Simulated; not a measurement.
Species: C3H10O3Si, charge 0, multiplicity 1. SMILES: C(C[Si](O)(O)O)C
Geometry from a B3LYP-D3(BJ)/def2-TZVP optimisation:
```xyz
17

C     -3.1759    -0.9696     0.2614
C     -1.6675    -1.0150     0.0314
C     -0.9930     0.3533     0.2058
Si     0.8463     0.3475    -0.0398
O      1.5187     1.8359     0.1403
O      1.4435    -0.6677     1.1060
O      1.2773    -0.1079    -1.5696
H     -3.4036    -0.6286     1.2740
H     -3.6316    -1.9531     0.1286
H     -3.6573    -0.2793    -0.4355
H     -1.2143    -1.7329     0.7201
H     -1.4727    -1.3939    -0.9778
H     -1.4289     1.0753    -0.4930
H     -1.1984     0.7411     1.2091
H      1.8260     2.2706    -0.6591
H      2.3936    -0.6685     1.2495
H      1.0410    -0.9905    -1.8638
```


Quantity: enthalpy of formation at 298 K (from the atomisation energy, B3LYP-D3(BJ)/def2-TZVP harmonic zero-point and thermal terms from the program, and the atoms' enthalpies of formation in the G2/97 table, which holds older values for B and Si; no spin-orbit terms, and no core term in the frozen-core levels), in kJ/mol. Valence correlation only, unless marked. UHF or UKS for open shells. Spin-orbit coupling is left out. Non-relativistic. The coupled-cluster limit lacks core correlation, which all-electron functionals hold. CBS(X,Y): correlation extrapolated as X^-3; Hartree-Fock from the larger set. [CCSD(T)-MP2]/basis is that difference in the basis named.

```csv
level,program,enthalpy of formation at 298 K (kJ/mol),minus last row
B3LYP/def2-TZVPD,unnamed code,-980.2,119.8
PBE0/6-31G*,unnamed code,-924.5,175.5
LC-wPBE-D3(BJ)/def2-TZVPD,unnamed code + dftd3,-1068.2,31.8
wB97X-V/def2-TZVPD,unnamed code,-1065.6,34.4
PBE-QIDH/def2-TZVPD,unnamed code,-991.8,108.2
"RI-MP2/CBS(cc-pV(T+d)Z,cc-pV(Q+d)Z)",unnamed code,-1227.0,-127.0
SCS-MP2/6-31G,unnamed code,156.0,1256.0
CCSD/6-31G*,unnamed code,-342.1,757.9
CCSD/aug-cc-pV(D+d)Z,unnamed code,-550.1,549.9
"RI-MP2/CBS(aug-cc-pV(T+d)Z,aug-cc-pV(Q+d)Z)+[CCSD(T)-MP2]/aug-cc-pV(T+d)Z",unnamed code,-1100.0,0.0
```
